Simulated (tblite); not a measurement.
Species: C4H6NO (doublet state).
Bonds: O1–C2 (double), C2–C3, C3–C4, C4–C5, C5–N6, C2–N6. Hydrogens: H7, H8 on C3; H9, H10 on C4; H11 on C5; H12 on N6.

Computed geometry: GFN2-xTB, gas phase. This method treats the open shell by occupation alone, without spin polarisation.

Some entries are withheld. Bonds in one row agree within 0.01 Å.

```tsv
coordinate	value
O1=C2	?
C2–C3	1.522 Å
C3–C4	?
C4–C5	?
C5–N6	1.361 Å
C2–N6	?
C3–H7, C3–H8	1.090 Å
C4–H9, C4–H10	1.096 Å
C5–H11	1.068 Å
N6–H12	1.009 Å
O1–C2–C3	?
O1–C2–N6	124.8°
C3–C2–N6	?
C2–C3–C4	?
C3–C4–C5	103.6°
C4–C5–N6	109.8°
C2–N6–C5	114.4°
```

**Question.** Estimate the withheld lengths and angles.

**Answer.** 
- O1=C2 = 1.214 Å, drawn double (ends: oxygen bonded to C; carbon bonded to C, N and O); 0.18 Å below the sum of covalent radii, 1.39 Å.
- C3–C4 = 1.536 Å, drawn single (both ends carbon bonded to 2 C and 2 H); 0.02 Å above the sum of covalent radii, 1.52 Å.
- C4–C5 = 1.487 Å, drawn single (ends: carbon bonded to 2 C and 2 H; carbon bonded to C, N and H); equal to the sum of covalent radii, 1.49 Å.
- C2–N6 = 1.367 Å, drawn single (ends: carbon bonded to C, N and O; nitrogen bonded to 2 C and H); 0.07 Å below the sum of covalent radii, 1.44 Å.
- O1–C2–C3 = 128.5°, at the carbon bonded to C, N and O; the outer atoms are 2.467 Å apart.
- C3–C2–N6 = 106.7°, at the carbon bonded to C, N and O, inside a 5-membered ring; the outer atoms are 2.320 Å apart.
- C2–C3–C4 = 105.5°, at the carbon bonded to 2 C and 2 H, inside a 5-membered ring; the outer atoms are 2.434 Å apart.

Radii are Cordero's, carbon taken as 0.76, 0.73 or 0.69 Å for four, three, and two or fewer neighbours.

Its GFN2-xTB frequencies are all real (lowest 72 cm⁻¹).

Wall times with 12 atoms in the input: GFN2-xTB geometry optimisation, 0.04 s; GFN2-xTB harmonic vibrations run, 0.17 s. They ran on one thread of Arm Neoverse V2. This isn't a like-for-like benchmark. The hosts were shared, so the times are rough.
